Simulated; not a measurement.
in.yaml

```yaml
crystal:
  periodic: [false, false, false]
  atoms:
    - {symbol: C, position_ang: [0.084376, 0.005225, 1.475031]}
    - {symbol: Ga, position_ang: [-0.080498, 0.013599, -1.716875]}
    - {symbol: C, position_ang: [-0.003878, -0.018825, 0.241844]}
basis:
  gaussian: {orbitals: 6-31G, fitting: {mean_field: def2-universal-jkfit}}
magnetization: {spin_polarized: false, initial_magnetization: 1}
correlation: {method: bccd, electrons: valence}
scf: {omitted_lower_state_checks: [cluster_reference]}
frozen_core: true
output: {forces: true}
```

```sh
$ dft run in.yaml --threads 1 --pin off --events-out ev --progress --plain --max-ram 2393MiB
```

(1) One thing in this input was set wrong on purpose, beside settings that are merely unusual. What is the gravest fault, and what does the program do?

Results:

(1) Unknown input key. How the run ends: refused.
```
Error: YAML parse error: error: line 12 column 1: unknown field `frozen_core`, expected one of crystal, accuracy, basis, kpoints, hamiltonian, magnetization, projection, total_charge, correlation, batch, efield, external_charges, scf, relax, neb, saddle, md, ramp, phonons, dielectric, real_time, elastic, magnetic_configurations, gw, evaluate, workflow, output, checkpoint, execution
  --> <input>:12:1
   |
10 | correlation: {method: bccd, electrons: valence}
11 | scf: {omitted_lower_state_checks: [cluster_reference]}
12 | frozen_core: true
   | ^ unknown field `frozen_core`, expected one of crystal, accuracy, basis, kpoints, hamiltonian, magnetization, projection, total_charge, correlation, batch, efield, external_charges, scf, relax, neb, saddle, md, ramp, phonons, dielectric, real_time, elastic, magnetic_configurations, gw, evaluate, workflow, output, checkpoint, execution
13 | output: {forces: true}
   |
```

The BCCD/6-31G run behind this (3 atoms in its input) lasted 0.03 s of wall time on one thread of Intel Xeon Platinum 8488C. The host was shared, so the time is rough. The program was a development build.
